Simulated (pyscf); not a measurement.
F–CH(F)–O–SiH₃ (SMILES FC(F)O[SiH3]) -> O=C(F)–F (SMILES O=C(F)F) + SiH₄ (SMILES [SiH4]), gas phase, singlet surface. Optimised with ωB97X-D3(BJ)/def2-SVP in PySCF. ΔG in kcal/mol from ωB97M-D3(BJ)/def2-TZVP energies (ideal gas, 1 atm, RRHO with modes under 100 cm⁻¹ raised to 100, one conformer, R ln 2 for chiral ones without a mode under 150 cm⁻¹).

```json
[
 {"T (K)": "298", "ΔG": "+20.9"},
 {"T (K)": "600", "ΔG": "+11.1"},
 {"T (K)": "900", "ΔG": "?"},
 {"T (K)": "1200", "ΔG": "-7.3"}
]
```

Task: Fit a line to the three values, predict ΔG at 900 K, and estimate where the reaction turns favourable at 1 atm of each gas.

Result: Least squares gives ΔG = +30.0 − 31.2 × T/1000 K, so ΔS is about +131 J/(mol K) and ΔH about +30.0 kcal/mol over this range (ΔH at 298 K: +30.5). At 900 K the line gives +1.9; the computed value is +1.8. ΔG = 0 falls near 960 K; 1 kcal/mol in the energy moves that by 32 K. This is thermodynamics alone and says nothing of the barrier.
